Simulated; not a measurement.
NH, multiplicity 3 (the spin of the measured ground state), most abundant isotopes (1.0078 and 14.0031 u). Constants from fifth-degree fits in 1/R to seven points on the lowest solution found; no spin–orbit coupling, no relativity up to Kr; ω_e x_e and α_e move by some per cent with the fit.

Frozen-core correlation. CBS(a, b) extrapolates the correlation energy as X⁻³ and adds the Hartree–Fock energy of set b.

Run with Gaussian orbitals. Each number belongs to the level named beside it.

| level | r_e (Å) | ω_e (cm⁻¹) | ω_e x_e (cm⁻¹) | α_e (cm⁻¹) |
|---|---|---|---|---|
| PBE/def2-TZVPP | 1.0507 | 3171.7 | 71.0 | 0.624 |
| CCSD(T)/CBS(aug-cc-pVQZ, aug-cc-pV5Z) | 1.0366 | 3286.7 | 77.7 | 0.647 |

**Question.** Predict ω_e, ω_e x_e, B_e and the fall in zero-point energy on putting deuterium (2.014102 u) for H, at CCSD(T)/CBS(aug-cc-pVQZ, aug-cc-pV5Z).

**Answer.** 
The curve stays; ρ = √(μ_H/μ_D) = √(0.94016/1.76084) = 0.73070. ω_e scales with ρ: 2402 cm⁻¹; ω_e x_e and B_e with ρ²: 41.5 and 8.909 cm⁻¹. The zero-point energy falls by 433 cm⁻¹, by which D₀ of the deuteride is larger.
